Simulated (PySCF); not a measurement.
A molecule has these computed properties:

dipole moment (r2SCAN/def2-TZVPD, PySCF; gas phase, geometry B3LYP-D3(BJ)/def2-TZVP): 2.13 D
mean static polarisability (r2SCAN/def2-TZVPD, PySCF; gas phase, geometry B3LYP-D3(BJ)/def2-TZVP): 36.9 bohr³
dipole moment (PBE/def2-TZVPD, PySCF; gas phase, geometry B3LYP-D3(BJ)/def2-TZVP): 2.13 D
dipole moment (PBE0/def2-TZVPD, PySCF; gas phase, geometry B3LYP-D3(BJ)/def2-TZVP): 2.16 D
mean static polarisability (PBE/def2-TZVPD, PySCF; gas phase, geometry B3LYP-D3(BJ)/def2-TZVP): 38.4 bohr³
mean static polarisability (PBE0/def2-TZVPD, PySCF; gas phase, geometry B3LYP-D3(BJ)/def2-TZVP): 36.2 bohr³

Task: Which substance is it?
(A) C2H4N (SMILES [CH]=NC, multiplicity 2)
(B) CH2N (SMILES C=[N], multiplicity 2)
(C) C2H6B (SMILES C[B]C, multiplicity 2)
(D) F3N (SMILES FN(F)F)

Result: A, C2H4N (SMILES [CH]=NC, multiplicity 2). The others differ: F3N (SMILES FN(F)F) has dipole moment 0.15 D (PBE/def2-TZVPD, PySCF) and dipole moment 0.19 D (r2SCAN/def2-TZVPD, PySCF); C2H6B (SMILES C[B]C, multiplicity 2) has dipole moment 1.09 D (PBE/def2-TZVPD, PySCF; gas phase, geometry PBE0-D3(BJ)/def2-TZVP) and mean static polarisability 49.8 bohr³ (PBE/def2-TZVPD, PySCF; gas phase, geometry PBE0-D3(BJ)/def2-TZVP); CH2N (SMILES C=[N], multiplicity 2) has mean static polarisability 20.9 bohr³ (PBE/def2-TZVPD, PySCF; gas phase, geometry B3LYP-D3(BJ)/def2-TZVPD) and mean static polarisability 20.2 bohr³ (r2SCAN/def2-TZVPD, PySCF; gas phase, geometry PBE0-D3(BJ)/def2-TZVPD).
